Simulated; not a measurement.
# CH7NSi: rigid scan of one bond length, by script

How does the energy of CH7NSi change as one bond is stretched? Aim: a rigid scan of one bond length, for CH7NSi, run from a script.

All numbers are computed with an electronic-structure code through its Python package. Level of theory: Hartree-Fock/6-31G*.

**1. Starting point**

Bond lengths: N1–C2 1.415 Å, C2–Si3 1.851 Å, N1–H4 0.975 Å, N1–H5 1.079 Å, C2–H6 1.112 Å, C2–H7 1.103 Å, Si3–H8 1.454 Å, Si3–H9 1.529 Å, Si3–H10 1.524 Å. Angles (14 of 15 angles, heavy atoms first): N1–C2–Si3 110.2°, N1–C2–H6 110.1°, N1–C2–H7 110.6°, Si3–C2–H6 110.0°, Si3–C2–H7 109.5°, C2–N1–H4 110.9°, C2–N1–H5 109.5°, C2–Si3–H8 111.7°, C2–Si3–H9 112.9°, C2–Si3–H10 110.0°, H6–C2–H7 106.3°, H4–N1–H5 103.3°, H8–Si3–H9 111.2°, H8–Si3–H10 105.7°.

The script holds or builds the structure itself.

**2. The script**

The input, scan.py:

```python
# -*- coding: utf-8 -*-
"""Potential curve of CH7NSi along one bond."""

import dft as az
import matplotlib.pyplot as plt
import numpy as np


def main():
    geometry_ang = [
        ("N", [-1.2912, 0.5114, -0.5065]),
        ("C", [0.115, 0.5598, -0.3562]),
        ("Si", [0.6791, -0.7565, 0.8159]),
        ("H", [-1.5619, -0.2953, -0.9817]),
        ("H", [-1.6101, 1.3059, -1.1637]),
        ("H", [0.4258, 1.5607, 0.0166]),
        ("H", [0.6149, 0.424, -1.3305]),
        ("H", [0.3312, -2.085, 0.3391]),
        ("H", [0.181, -0.5346, 2.2442]),
        ("H", [2.1992, -0.7414, 0.9257]),
    ]
    system = az.Crystal.molecule()
    for symbol, xyz in geometry_ang:
        system = system.atom(symbol, xyz)

    symbols = [site.symbol for site in system.cartesian_sites]
    start = np.array([site.position_ang for site in system.cartesian_sites])
    axis = (start[9] - start[2]) / np.linalg.norm(start[9] - start[2])
    moving = [9]
    lengths, energies = [1.341, 1.402, 1.463, 1.524, 1.585, 1.646, 1.707, 1.798], []
    for length in lengths:
        xyz = start.copy()
        xyz[moving] += (length - np.linalg.norm(start[9] - start[2])) * axis
        point = az.Crystal.molecule()
        for symbol, place in zip(symbols, xyz):
            point = point.atom(symbol, place.tolist())
        model = point.calculation().basis(gaussian="6-31G*").functional("hf").accuracy("medium")
        data = model.run(threads=1, pin="off").report
        energies.append(data["free_energy_ev"])
        print(f"r = {length:6.3f} A  E = {energies[-1]:.5f} eV  <S^2> = {abs(data['mean_field']['state']['spin_squared']):.3f}")

    # quartic fit about the minimum
    fit = np.polynomial.Polynomial.fit(lengths, np.array(energies) - min(energies), 4).convert()
    roots = [r.real for r in fit.deriv().roots() if abs(r.imag) < 1e-9 and fit.deriv(2)(r.real) > 0]
    r_e = min(roots, key=lambda r: abs(r - lengths[int(np.argmin(energies))]))
    print(f"minimum of the fit at {r_e:.4f} A, force constant {fit.deriv(2)(r_e):.2f} eV/A^2")
    plt.figure(figsize=(4.5, 3))
    plt.plot(lengths, np.array(energies) - min(energies), "o-")
    plt.xlabel("bond length (A)")
    plt.ylabel("E - E(min) (eV)")
    plt.tight_layout()
    plt.savefig("scan.png", dpi=100)


if __name__ == "__main__":
    main()
```

**3. What the engine is handed**

The package turns the script's settings into the engine's input (first run):

```yaml
crystal:
  periodic: [false, false, false]
  atoms:
    - { symbol: "N", position_ang: [-1.2912, 0.5114, -0.5065] }
    - { symbol: C, position_ang: [0.115, 0.5598, -0.3562] }
    - { symbol: Si, position_ang: [0.6791, -0.7565, 0.8159] }
    - { symbol: H, position_ang: [-1.5619, -0.2953, -0.9817] }
    - { symbol: H, position_ang: [-1.6101, 1.3059, -1.1637] }
    - { symbol: H, position_ang: [0.4258, 1.5607, 0.0166] }
    - { symbol: H, position_ang: [0.6149, 0.424, -1.3305] }
    - { symbol: H, position_ang: [0.3312, -2.085, 0.3391] }
    - { symbol: H, position_ang: [0.181, -0.5346, 2.2442] }
    - { symbol: H, position_ang: [2.0165496704801904, -0.7432143674598705, 0.9125067849606768] }
accuracy: medium
basis:
  gaussian:
    orbitals: "6-31G*"
hamiltonian:
  xc: hf
```

**4. Running it**

The run is started by

```sh
$ python scan.py
```

The log of the run:

```text
r =  1.341 A  E = -10483.52858 eV  <S^2> = 0.000
r =  1.402 A  E = -10483.70110 eV  <S^2> = 0.000
r =  1.463 A  E = -10483.76972 eV  <S^2> = 0.000
r =  1.524 A  E = -10483.75818 eV  <S^2> = 0.000
r =  1.585 A  E = -10483.68532 eV  <S^2> = 0.000
r =  1.646 A  E = -10483.56612 eV  <S^2> = 0.000
r =  1.707 A  E = -10483.41249 eV  <S^2> = 0.000
r =  1.798 A  E = -10483.13908 eV  <S^2> = 0.000
minimum of the fit at 1.4831 A, force constant 19.81 eV/A^2
```

Wall time 4.8 s (1 thread of Arm Neoverse V1, shared host); peak memory 0.2 GiB.

**5. Inputs of later runs**

The engine's inputs for some of the other runs:

Run 2, against run 1:

```diff
@@ -13 +13 @@
-    - { symbol: H, position_ang: [2.0165496704801904, -0.7432143674598705, 0.9125067849606768] }
+    - { symbol: H, position_ang: [2.0773881715236593, -0.7426100247417885, 0.9169012770431536] }
```

Run 3, against run 1:

```diff
@@ -13 +13 @@
-    - { symbol: H, position_ang: [2.0165496704801904, -0.7432143674598705, 0.9125067849606768] }
+    - { symbol: H, position_ang: [2.138226672567128, -0.7420056820237065, 0.9212957691256303] }
```

Run 4, against run 1:

```diff
@@ -13 +13 @@
-    - { symbol: H, position_ang: [2.0165496704801904, -0.7432143674598705, 0.9125067849606768] }
+    - { symbol: H, position_ang: [2.199065173610597, -0.7414013393056246, 0.925690261208107] }
```

**6. The runs side by side**

From the records of these 8 runs:

```csv
run,distance (Å),energy from run 3 (eV),SCF cycles,CPU time (s)
1,1.34,0.2411,12,0.44
2,1.40,0.0686,12,0.43
3,1.46,0.0000,12,0.43
4,1.52,0.0115,12,0.43
5,1.58,0.0844,12,0.43
6,1.65,0.2036,12,0.43
7,1.71,0.3572,12,0.43
8,1.80,0.6306,12,0.43
```

**7. Results**

```
                        quantity     value
bond length at the fit's minimum  1.4831 Å
                   runs compared         8
                 range of energy  0.631 eV
      lowest point, distance (Å)      1.46
```

What this shows: The lowest point, at 1.46, lies inside the range. The ends stand 0.241 and 0.631 eV above it. What to keep in mind:
- The rest of the molecule is held rigid at a force-field or estimated start geometry, and the basis set is modest; single-reference methods fail as a bond breaks.
- The orbitals are restricted, so S² is zero by construction.
